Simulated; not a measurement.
The same path of BH$_{6}$N (8 atoms, charge 0, multiplicity 1) was run twice with different band settings. Lost on the way: B1–H2, N5–H8. Made: H2–H8.

Method: RKS r2SCANh-D4/def2-SVPD.

Relaxed end points:

```xyz
8
Properties=species:S:1:pos:R:3
B 0.045 -0.129 0.162
H 0.253 0.630 1.093
H 0.947 -0.148 -0.659
H -1.061 0.008 -0.337
N 0.035 -1.630 0.824
H -0.150 -2.340 0.119
H 0.930 -1.846 1.255
H -0.683 -1.709 1.540
```

```xyz
8
Properties=species:S:1:pos:R:3
B 0.166 -0.745 -0.451
H -0.636 0.850 2.700
H 1.131 -0.027 -0.519
H -0.916 -0.401 -0.851
N 0.306 -2.010 0.107
H -0.457 -2.664 0.193
H 1.183 -2.365 0.459
H -0.462 0.197 2.359
```

Common settings: movable images 7; climbing image yes; spring 5.0 eV/Å²; optimiser quadratic models (default); start path through a guess of the saddle point; iteration limit 60; end points relaxed.

| run | force threshold |
| --- | --- |
| 1 | 0.03 eV/Å |
| 2 | 0.5 eV/Å |

(1) What does each run give, and how far can it be trusted?

## Answers

(1) Run 1: converged after 13 iterations, highest image 1.586 eV above the first end. A vibrational analysis at the climbing image gives one clearly imaginary mode, 1315i cm⁻¹: a first-order saddle point.
Run 2: converged after 9 iterations, highest image 1.589 eV above the first end. The threshold of 0.5 eV/Å is loose, so the images may lie well off the minimum-energy path. The order of the stationary point at the top wasn't checked.
The orbitals stay closed-shell, which can raise the energy where a bond breaks towards radicals; this wasn't checked here.

Wall times: r2SCANh-D4/def2-SVPD relaxation (2 runs, 8 atoms), 13 to 20 s each; r2SCANh-D4/def2-SVPD vibrational analysis, 35 s; r2SCANh-D4/def2-SVPD path search (2 runs, 8 atoms), 79 s to 1.9 min each. They ran on 2 threads of AMD EPYC 7R32 (Zen 2). Launch command: `dft run input.yaml --threads 2 --pin off --max-ram 3072MiB --backend cpu --events-out ev --progress --plain --runs-dir out`. Each time covers all that its run computed. The hosts were shared, and the program was a development build.
